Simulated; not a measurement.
# C5H10S: molecular dynamics, part 3 of 3

Aim: follow the molecule's vibrations and see whether its bonds hold. The start is relaxed first. Runs: 166 steps of 0.5 fs under a Langevin thermostat at 500 K; 166 steps of 0.5 fs under a Langevin thermostat at 700 K; 120 steps of 2 fs at constant energy, with velocities drawn for 500 K. SMILES of the start: CC1SC1(C)C.

RKS B3LYP/STO-3G.

### 11 Run 3

120 steps of 2 fs at constant energy, with velocities drawn for 500 K, starting from the last frame of an earlier run, with new velocities.

Input file input.yaml:

```yaml
crystal:
  periodic: [false, false, false]
  atoms:
    - { symbol: C, position_ang: [0.595213, 0.348536, 2.053931] }
    - { symbol: C, position_ang: [1.156489, -0.270652, 0.742592] }
    - { symbol: S, position_ang: [0.726744, -1.954651, 0.108639] }
    - { symbol: C, position_ang: [0.149909, -0.279413, -0.442105] }
    - { symbol: C, position_ang: [0.793391, 0.181043, -1.814274] }
    - { symbol: C, position_ang: [-1.371703, -0.007917, -0.12897] }
    - { symbol: H, position_ang: [0.59468, 1.477082, 1.99939] }
    - { symbol: H, position_ang: [-0.446382, 0.075067, 2.087483] }
    - { symbol: H, position_ang: [1.201913, 0.194255, 3.01953] }
    - { symbol: H, position_ang: [2.149226, 0.045863, 0.427735] }
    - { symbol: H, position_ang: [0.292784, -0.17351, -2.743969] }
    - { symbol: H, position_ang: [0.669811, 1.270656, -1.876654] }
    - { symbol: H, position_ang: [1.767468, -0.114285, -2.068826] }
    - { symbol: H, position_ang: [-1.980115, -0.270655, -0.974973] }
    - { symbol: H, position_ang: [-1.620122, 1.038301, 0.085845] }
    - { symbol: H, position_ang: [-1.55926, -0.651215, 0.694845] }
basis:
  gaussian: { orbitals: STO-3G }
hamiltonian:
  xc: b3lyp
md:
  timestep: 2.0
  n_steps: 120
  ensemble: nve
  temperature: 500.0
  initial_velocities: maxwell_boltzmann
  seed: 620653
scf:
  lower_state_search: "off"
```

Run with:

```bash
$ dft run input.yaml --threads 1 --pin off --max-ram 2048MiB --backend cpu --events-out ev --progress --plain --runs-dir out
```

Standard output, shortened:

```text
Warning: RAYON_NUM_THREADS=1 ignored (pool sized by the plan → 1); use --threads N
[...]
Functional definition: B3LYP
[...]
656 factors; integrals over basis functions are off by at most 1.4e-5 eV
[...]
mean field -15998.79328336 eV, -587.9448087920 hartree, gradient 3.6e-6 eV, S^2 0.000000; 0 other end points of the search recorded, 0 dependent functions left out
[...]
reference -15998.79350041 eV, -587.9448167685 hartree; 28, 28 occupied and 16, 16 virtual orbitals, 656 factors
[...]
md step    56: t =   112.00 fs  T =   475.6 K  F+E_penalty+E_count = -15998.77483614 eV  E_kin = 0.860627 eV  conserved = -15997.91420895 eV  (17 SCF iters)
md step    57: t =   114.00 fs  T =   444.1 K  F+E_penalty+E_count = -15998.70689290 eV  E_kin = 0.803745 eV  conserved = -15997.90314812 eV  (18 SCF iters)
md step    58: t =   116.00 fs  T =   378.7 K  F+E_penalty+E_count = -15998.56363068 eV  E_kin = 0.685276 eV  conserved = -15997.87835458 eV  (18 SCF iters)
```

### 12 The log goes on: dynamics from the last frame of an earlier run

Output, continued, shortened:

```text
md step    59: t =   118.00 fs  T =   367.2 K  F+E_penalty+E_count = -15998.54284477 eV  E_kin = 0.664552 eV  conserved = -15997.87829289 eV  (18 SCF iters)
[...]
md step    74: t =   148.00 fs  T =   355.2 K  F+E_penalty+E_count = -15998.54499942 eV  E_kin = 0.642739 eV  conserved = -15997.90226008 eV  (18 SCF iters)
[...]
Atom 13 at    -2.174608    -0.523741    -0.690900 Å, force     0.788545     0.091018     0.126097 eV/Å
Atom 14 at    -1.354322     1.102027    -0.877501 Å, force    -0.812801    -1.099263     0.558810 eV/Å
Atom 15 at    -1.643566     0.470533     0.750069 Å, force     0.464126    -0.956157    -0.877594 eV/Å
Dipole moment:    -0.043842     0.194428    -0.017524 e Å
Checks for a lower state left out: stability, starts, cluster_reference, orbital_swaps, neighbouring_geometries, increment
```

Wall time 5.4 min (1 thread of an Arm CPU, shared host); peak memory 0.1 GiB.

### 13 What the atoms did

The trajectory, every 5 steps (energies from step 0):

```csv
time (fs),T (K),potential energy change (meV/atom),total energy change (meV/atom)
0.0,500,0.0,0.00
10.0,405,9.5,-1.28
20.0,423,6.9,-1.86
30.0,473,4.0,0.90
40.0,518,-2.9,-0.84
50.0,407,10.0,-0.49
60.0,315,22.3,1.30
70.0,355,18.5,2.13
80.0,586,-10.3,-0.59
90.0,504,-2.2,-1.77
100.0,438,7.0,-0.02
110.0,430,8.5,0.58
120.0,433,6.8,-0.78
130.0,444,5.7,-0.62
140.0,514,0.0,1.67
150.0,366,16.4,1.26
160.0,332,18.3,-0.64
170.0,516,-4.0,-2.18
180.0,640,-18.5,-2.72
190.0,527,-2.1,0.90
200.0,477,2.8,0.20
210.0,508,-2.9,-1.99
220.0,493,0.5,-0.23
230.0,534,-3.9,-0.01
240.0,526,-3.8,-0.90
```

time (fs), T (K) and a bar:
```
      0.0        500 ###################
     10.0        405 ######
     20.0        423 ########
     32.0        471 ###############
     42.0        469 ###############
     52.0        392 ####
     62.0        359 
     74.0        433 ##########
     84.0        544 #########################
     94.0        580 ##############################
    104.0        505 ###################
    114.0        444 ###########
    126.0        499 ###################
    136.0        523 ######################
    146.0        375 ##
    156.0        373 ##
    166.0        486 #################
    178.0        584 ##############################
    188.0        523 ######################
    198.0        534 #######################
    208.0        510 ####################
    220.0        493 ##################
    230.0        534 #######################
    240.0        526 ######################
```

### 14 Positions and forces

Positions (Å) and forces (eV/Å):

```xyz
16
time_fs=40.0 T=518 dE=-0.0464
C     0.770    0.194    2.221   -1.283    1.516   -1.417
C     1.135   -0.207    0.762   -0.404   -0.311   -1.240
S     0.714   -1.894    0.187   -0.005    0.221   -0.183
C     0.134   -0.290   -0.491   -0.462    0.330    0.858
C     0.693    0.173   -1.876    2.856    0.046    1.089
C    -1.430    0.002   -0.381    0.245   -0.938   -0.863
H     0.764    1.277    2.368   -0.670    0.751   -0.706
H    -0.194   -0.185    2.625    0.751   -0.343   -0.219
H     1.627   -0.001    2.791    1.589   -1.757    1.864
H     2.191    0.089    0.474   -1.095    0.023    0.378
H     0.661   -0.495   -2.717   -1.162   -1.303   -0.579
H     0.295    1.126   -2.221   -0.094    0.576    0.220
H     1.816    0.224   -1.749   -0.993    0.762   -0.039
H    -1.840   -0.548   -1.282   -0.102    0.038    1.259
H    -1.720    1.054   -0.618    0.500   -0.203    0.825
H    -1.867   -0.384    0.593    0.327    0.593   -1.246
16
time_fs=80.0 T=586 dE=-0.1646
C     0.716    0.163    2.198    2.042    0.217    0.006
C     1.052   -0.186    0.733    0.427    0.517   -0.175
S     0.789   -1.884    0.185   -0.218   -0.509   -0.150
C     0.088   -0.331   -0.478   -0.233   -0.304   -0.129
C     0.705    0.103   -1.861   -2.015   -0.364   -1.554
C    -1.418    0.069   -0.358    0.423    2.715   -1.271
H     0.728    1.202    2.474   -0.625    1.596   -0.738
H    -0.226   -0.249    2.444   -1.447   -0.892    0.957
H     1.543   -0.151    2.880   -0.634   -1.062   -0.464
H     1.995    0.268    0.411    0.450    0.039    0.097
H     0.321   -0.552   -2.734    0.035    1.069    1.520
H     0.416    1.181   -2.098    0.782   -1.240    0.262
H     1.769   -0.096   -1.893    0.892    0.547    0.321
H    -2.095   -0.342   -1.148    0.432   -0.691    0.883
H    -1.375    1.170   -0.697   -0.358   -1.246    1.020
H    -1.828    0.046    0.676    0.048   -0.392   -0.586
16
time_fs=120.0 T=433 dE=0.1095
C     0.537    0.295    2.047   -1.959    2.168    0.244
C     1.155   -0.230    0.758    0.381   -0.179    0.276
S     0.733   -1.887    0.122    1.040   -1.739    1.039
C     0.206   -0.298   -0.432    0.445    1.707   -1.742
C     0.740    0.109   -1.868   -0.673   -0.985    0.158
C    -1.285   -0.028   -0.144    0.077   -1.138   -0.494
H     0.493    1.432    2.016   -0.490   -1.030   -0.748
H    -0.526   -0.104    2.093    1.583    0.659    0.814
H     1.065    0.231    2.989    0.645   -1.548    0.584
H     2.168    0.156    0.580    0.176   -0.132   -0.244
H    -0.170    0.013   -2.455   -0.286   -0.083   -0.926
H     1.007    1.189   -1.953    0.692   -0.748    0.142
H     1.467   -0.692   -2.274   -0.657    1.984    0.784
H    -1.895   -0.345   -0.992   -0.215   -0.298   -0.224
H    -1.589    0.965    0.102    0.125    1.647    0.223
H    -1.489   -0.657    0.718   -0.883   -0.285    0.115
16
time_fs=160.0 T=332 dE=0.2931
C     0.667    0.370    2.062    2.871    0.408    0.580
C     1.033   -0.283    0.662    1.192    1.922    1.896
S     0.809   -2.012    0.246   -0.857    0.836   -1.269
C     0.125   -0.410   -0.544   -2.012   -1.126    0.773
C     0.666    0.312   -1.797   -1.701   -0.111    0.578
C    -1.395    0.035   -0.361    1.359   -0.315    1.437
H     0.563    1.466    1.999   -0.881    0.034   -0.693
H    -0.148   -0.050    2.669    0.070   -0.239   -0.168
H     1.682    0.377    2.628   -1.993   -0.909   -0.345
H     2.041    0.192    0.476   -0.692   -0.807   -0.545
H    -0.042    0.437   -2.656    0.616   -0.653    0.596
H     0.763    1.265   -1.302    0.871    1.466   -0.749
H     1.597   -0.136   -2.033    1.636   -0.150   -1.020
H    -1.920    0.096   -1.292   -0.490   -0.170   -1.199
H    -1.401    1.034    0.088    0.105    0.429   -0.048
H    -1.966   -0.579    0.334   -0.093   -0.615    0.177
16
time_fs=200.0 T=477 dE=0.0447
C     0.725    0.276    2.180   -1.917   -0.384   -1.185
C     1.120   -0.221    0.767   -0.282    0.418    0.453
S     0.699   -1.849    0.121    0.003   -1.503    0.481
C     0.140   -0.219   -0.432    1.648    0.617   -1.065
C     0.756    0.123   -1.878    0.289    0.067    2.994
C    -1.362   -0.112   -0.275   -2.518   -0.668   -0.378
H     0.506    1.362    2.227   -0.361   -0.308   -0.429
H    -0.174   -0.350    2.382    0.199    0.889    0.835
H     1.464    0.130    2.936    1.164   -0.797    0.780
H     2.148   -0.056    0.524    1.214    1.105   -0.449
H     0.409   -0.708   -2.428   -0.294   -1.333   -1.829
H     0.398    1.045   -2.351    0.279    0.349    0.231
H     1.861    0.036   -1.723   -0.707    0.533   -0.781
H    -1.791   -0.789   -1.107    0.237    1.336    1.282
H    -1.865    0.898   -0.317    0.841   -0.628   -0.284
H    -1.677   -0.573    0.698    0.205    0.307   -0.657
16
time_fs=240.0 T=526 dE=-0.0606
C     0.585    0.126    2.138    2.329   -1.492    0.063
C     1.097   -0.201    0.710    0.112    0.843   -0.244
S     0.845   -1.908    0.208   -0.508    0.627   -1.130
C     0.109   -0.294   -0.479    0.717   -1.798    0.804
C     0.623    0.118   -1.899   -1.875   -1.629   -1.095
C    -1.357    0.126   -0.291   -1.073    2.482    0.146
H     0.775    1.169    2.269   -0.574    1.518    0.677
H    -0.439   -0.206    2.255   -0.649    0.233    0.304
H     1.236   -0.419    2.896   -0.836    0.547   -0.846
H     2.013    0.381    0.419   -0.190   -0.812    0.497
H     0.411   -0.763   -2.635    0.786    1.715    1.237
H    -0.024    0.963   -2.248    0.881   -0.299    0.039
H     1.678    0.391   -1.878    0.441    0.029   -0.260
H    -2.175   -0.524   -0.691    0.788    0.091    0.126
H    -1.354    1.102   -0.877   -0.813   -1.099    0.559
H    -1.644    0.470    0.750    0.464   -0.956   -0.878
```

Reading of run 3. The temperature starts at 500 K and averages 476 K in the second half, where it ranges from 279 to 640 K. The total energy strays from its start by at most 2.72 meV/atom, 5.1 % of the mean kinetic energy, which is poor: the step of 2 fs is too long for the fastest motion. No bond forms or breaks.

### 15 Summary of results

This closing draws on all 3 parts.

| quantity | value |
| --- | --- |
| relaxation of the start | 4 moves, 1.110 eV lower |
| run 1: length | 166 steps of 0.5 fs |
| run 1: temperature, first and last step | 469 and 326 K |
| run 1: temperature, second half | mean 469 K, from 275 to 717 K |
| run 1: potential energy, second half | +42 meV/atom from this run's first step |
| run 1: bonds formed or broken | 0 |
| run 2: length | 166 steps of 0.5 fs |
| run 2: temperature, first and last step | 656 and 626 K |
| run 2: temperature, second half | mean 582 K, from 489 to 681 K |
| run 2: potential energy, second half | +13 meV/atom from this run's first step |
| run 2: bonds formed or broken | 0 |
| run 3: length | 120 steps of 2 fs |
| run 3: temperature, first and last step | 500 and 526 K |
| run 3: temperature, second half | mean 476 K, from 279 to 640 K |
| run 3: potential energy, second half | +2 meV/atom from this run's first step |
| run 3: largest change of the total energy | 2.72 meV/atom |
| run 3: bonds formed or broken | 0 |

Mean temperatures of the second halves: 469 K, 582 K, 476 K. No bond formed or broke in any run. 240 fs on 16 atoms is far too short and small for converged averages. The nuclei move classically, without zero-point motion, which matters most for hydrogen. In so small a basis the energies are only a sketch.
